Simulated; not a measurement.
in.yaml

```yaml
crystal:
  periodic: [false, false, false]
  atoms:
    - {symbol: B, position_ang: [0.000000, 0.000000, 0.095674]}
    - {symbol: C, position_ang: [0.000000, 0.000000, -1.368483]}
    - {symbol: H, position_ang: [0.000000, 0.000000, 1.272810]}
basis:
  gaussian: {orbitals: "6-31++G**"}
total_charge: 1
magnetization: {spin_polarized: false, initial_magnetization: 1}
hamiltonian: {xc: pbe}
correlation: {active_space: {window: {electrons: 3, orbitals: 3}}}
scf: {lower_state_search: full}
```

```sh
$ dft run in.yaml --threads 1 --pin off --events-out ev --progress --plain --max-ram 2393MiB
```

Question: One thing in this input was set wrong on purpose, beside settings that are merely unusual. What is the gravest fault, and what does the program do?

Answer: Active space on a functional. How the run ends: refused.
```
Error: invalid value for `correlation.active_space`: it starts from restricted Hartree–Fock orbitals; set hamiltonian.xc: hf without magnetization.spin_polarized
```

The calculation behind this (3 atoms in its input) lasted 0.03 s of wall time on one thread of Arm Neoverse V2. The host was shared, and the program was a development build.
